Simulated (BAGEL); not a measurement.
# HF/3-21G (density fitting with qzvpp-jkfit) run of C2H3F3 (1,1,2-trifluoroethane)

Aim: the vertical ionisation energy of C2H3F3 (1,1,2-trifluoroethane) at HF/3-21G (density fitting with qzvpp-jkfit), from 2 runs. 

Program for the calculation: BAGEL 1.2.2.

3 further runs of the same task are left out: 3 that didn't finish.

## (1) The system as given

C2H3F3: 8 atoms, total charge 0, spin state singlet. SMILES: `FCC(F)F`. The shape is that of a PBE0-D4/def2-TZVP optimisation. This is one conformer, not always the lowest.

Bond lengths: F1–C2 1.372 Å, C2–C3 1.509 Å, C3–F4 1.352 Å, C3–F5 1.356 Å, C2–H6 1.093 Å, C2–H7 1.093 Å, C3–H8 1.095 Å. Some angles: F1–C2–C3 109.3°, C2–C3–F4 110.4°, C2–C3–F5 108.3°, F4–C3–F5 107.9°, F1–C2–H6 109.4°, F1–C2–H7 109.2°, C3–C2–H6 109.5°, C3–C2–H7 109.4°, C2–C3–H8 113.0°, F4–C3–H8 108.2°.

## (2) A single-point energy at HF/3-21G (density fitting with qzvpp-jkfit)

File hf.json:

```json
{ "bagel" : [

{
  "title" : "molecule",
  "basis" : "3-21g",
  "df_basis" : "qzvpp-jkfit",
  "angstrom" : "true",
  "geometry" : [
    { "atom" : "F", "xyz" : [   -1.142800,   -0.681000,    1.163100 ] },
    { "atom" : "C", "xyz" : [   -0.188200,    0.195100,    0.711800 ] },
    { "atom" : "C", "xyz" : [    0.172900,   -0.152400,   -0.711300 ] },
    { "atom" : "F", "xyz" : [    0.824200,   -1.335800,   -0.756500 ] },
    { "atom" : "F", "xyz" : [    1.011700,    0.803600,   -1.182200 ] },
    { "atom" : "H", "xyz" : [    0.701700,    0.118900,    1.342500 ] },
    { "atom" : "H", "xyz" : [   -0.588500,    1.211500,    0.747300 ] },
    { "atom" : "H", "xyz" : [   -0.698800,   -0.217000,   -1.370500 ] }
  ]
},
{ "title" : "hf", "charge" : 0 },
{ "title" : "print", "file" : "orbitals.molden", "orbitals" : "true" }

]}
```

Run with:

```
$ BAGEL_NUM_THREADS=1 BAGEL hf.json > hf.out
```

Output:

```text
* using 1 threads per process

  ===============================================================
  ===============================================================

  *** Geometry ***

  { "atom" : "F", "xyz" : [     -2.159579,     -1.286903,      2.197940 ] },
  { "atom" : "C", "xyz" : [     -0.355646,      0.368686,      1.345107 ] },
  { "atom" : "C", "xyz" : [      0.326734,     -0.287994,     -1.344162 ] },
  { "atom" : "F", "xyz" : [      1.557512,     -2.524296,     -1.429578 ] },
  { "atom" : "F", "xyz" : [      1.911836,      1.518584,     -2.234034 ] },
  { "atom" : "H", "xyz" : [      1.326021,      0.224688,      2.536957 ] },
  { "atom" : "H", "xyz" : [     -1.112104,      2.289403,      1.412192 ] },
  { "atom" : "H", "xyz" : [     -1.320541,     -0.410071,     -2.589870 ] },

  Number of auxiliary basis functions:      435

  Since a DF basis is specified, we compute 2- and 3-index integrals:
    o Being stored without compression. Storage requirement is 0.009 GB

  Number of basis functions:       51
  Number of electrons      :       42

    * METHOD: MOLECULE                             0.12

  *** RHF ***

  === Nuclear Repulsion ===
   191.3597855864

      * DIIS with orbital gradients will be used.

  === RHF iteration (3-21g) ===
      0       -373.57438745          0.02920672           0.03
      1       -373.69800768          0.01718762           0.03
      2       -373.74611461          0.00166385           0.03
      3       -373.74710528          0.00029521           0.03
      4       -373.74714439          0.00011467           0.03
      5       -373.74714926          0.00002862           0.03
      6       -373.74714957          0.00000858           0.03
      7       -373.74714959          0.00000202           0.03
      8       -373.74714959          0.00000042           0.03
      9       -373.74714959          0.00000014           0.03
     10       -373.74714959          0.00000004           0.03
     11       -373.74714959          0.00000002           0.03
     12       -373.74714959          0.00000000           0.03
    * SCF iteration converged.

    * Permanent dipole moment:
           (    0.286394,    -0.660778,    -0.089568) a.u.

    * METHOD: HF                                   0.43

    * METHOD: PRINT                                0.00

  ===============================================================
```

Run time: 0.7 s. Hardware: 1 thread of Arm Neoverse V2, shared host.

## (3) The doublet cation at the same level

File input.json:

```json
{ "bagel" : [

{
  "title" : "molecule",
  "basis" : "3-21g",
  "df_basis" : "qzvpp-jkfit",
  "angstrom" : "true",
  "geometry" : [
    { "atom" : "F", "xyz" : [   -1.142800,   -0.681000,    1.163100 ] },
    { "atom" : "C", "xyz" : [   -0.188200,    0.195100,    0.711800 ] },
    { "atom" : "C", "xyz" : [    0.172900,   -0.152400,   -0.711300 ] },
    { "atom" : "F", "xyz" : [    0.824200,   -1.335800,   -0.756500 ] },
    { "atom" : "F", "xyz" : [    1.011700,    0.803600,   -1.182200 ] },
    { "atom" : "H", "xyz" : [    0.701700,    0.118900,    1.342500 ] },
    { "atom" : "H", "xyz" : [   -0.588500,    1.211500,    0.747300 ] },
    { "atom" : "H", "xyz" : [   -0.698800,   -0.217000,   -1.370500 ] }
  ]
},
{ "title" : "uhf", "charge" : 1, "nopen" : 1 },
{ "title" : "print", "file" : "orbitals.molden", "orbitals" : "true" }

]}
```

Run with:

```
$ BAGEL_NUM_THREADS=1 BAGEL input.json > input.out
```

Output:

```text
* using 1 threads per process

  ===============================================================
  ===============================================================

  *** Geometry ***

  { "atom" : "F", "xyz" : [     -2.159579,     -1.286903,      2.197940 ] },
  { "atom" : "C", "xyz" : [     -0.355646,      0.368686,      1.345107 ] },
  { "atom" : "C", "xyz" : [      0.326734,     -0.287994,     -1.344162 ] },
  { "atom" : "F", "xyz" : [      1.557512,     -2.524296,     -1.429578 ] },
  { "atom" : "F", "xyz" : [      1.911836,      1.518584,     -2.234034 ] },
  { "atom" : "H", "xyz" : [      1.326021,      0.224688,      2.536957 ] },
  { "atom" : "H", "xyz" : [     -1.112104,      2.289403,      1.412192 ] },
  { "atom" : "H", "xyz" : [     -1.320541,     -0.410071,     -2.589870 ] },

  Number of auxiliary basis functions:      435

  Since a DF basis is specified, we compute 2- and 3-index integrals:
    o Being stored without compression. Storage requirement is 0.009 GB

  Number of basis functions:       51
  Number of electrons      :       42

    * METHOD: MOLECULE                             0.12

  *** Open-shell HF ***

  === Nuclear Repulsion ===
   191.3597855864

      * DIIS with orbital gradients will be used.

  === UHF iteration (3-21g) ===
      0       -373.00941456          0.06754929           0.06
      1       -373.15911084          0.05144488           0.06
      2       -373.21849019          0.03562618           0.06
      3       -373.27077213          0.00152226           0.06
      4       -373.27138686          0.00080178           0.05
      5       -373.27168870          0.00060333           0.06
      6       -373.27190080          0.00047328           0.06
      7       -373.27215774          0.00038263           0.06
      8       -373.27243743          0.00022007           0.06
      9       -373.27250505          0.00017453           0.06
     10       -373.27254552          0.00013188           0.06
     11       -373.27256969          0.00009265           0.06
     12       -373.27258729          0.00005781           0.06
     13       -373.27259105          0.00004265           0.06
     14       -373.27259240          0.00003825           0.06
     15       -373.27259471          0.00003043           0.06
     16       -373.27259568          0.00002568           0.06
     17       -373.27259690          0.00002367           0.06
     18       -373.27259828          0.00001633           0.06
     19       -373.27259888          0.00001103           0.06
     20       -373.27259923          0.00000769           0.06
     21       -373.27259937          0.00000362           0.05
     22       -373.27259941          0.00000201           0.06
     23       -373.27259942          0.00000114           0.06
     24       -373.27259942          0.00000077           0.06
     25       -373.27259942          0.00000057           0.06
     26       -373.27259942          0.00000034           0.06
     27       -373.27259942          0.00000026           0.05
     28       -373.27259942          0.00000018           0.05
     29       -373.27259942          0.00000014           0.05
     30       -373.27259942          0.00000011           0.05
     31       -373.27259942          0.00000009           0.06
     32       -373.27259942          0.00000007           0.06
     33       -373.27259942          0.00000006           0.05
     34       -373.27259942          0.00000005           0.06
     35       -373.27259942          0.00000003           0.05
     36       -373.27259942          0.00000003           0.05
     37       -373.27259942          0.00000002           0.05
     38       -373.27259942          0.00000002           0.05
     39       -373.27259942          0.00000002           0.05
     40       -373.27259942          0.00000001           0.05
     41       -373.27259942          0.00000001           0.05
     42       -373.27259942          0.00000001           0.05
    * SCF iteration converged.

    * S^2 (UHF) is 0.7627

    * Permanent dipole moment:
           (    0.620641,    -0.931149,    -0.387381) a.u.

    * METHOD: UHF                                  2.46

    * METHOD: PRINT                                0.00

  ===============================================================
```

It took 2.8 s on 1 thread of Arm Neoverse V2, shared host.

## (4) Summary of results

At HF/3-21G (density fitting with qzvpp-jkfit):

| quantity | value |
| --- | --- |
| singlet C2H3F3: total energy | -373.74715 Eh |
| singlet C2H3F3: dipole moment | 1.84 D |
| singlet C2H3F3: HOMO energy | -13.81 eV |
| singlet C2H3F3: LUMO energy | 7.02 eV |
| singlet C2H3F3: HOMO–LUMO gap | 20.83 eV |
| doublet cation: total energy | -373.27260 Eh |
| doublet cation: ⟨S²⟩ | 0.763 |
| vertical ionisation energy (to the doublet cation) | 12.913 eV |

The vertical ionisation energy comes to 12.91 eV (298 kcal/mol). The negative HOMO energy of the first species, 13.81 eV, lies 0.90 eV above that difference.
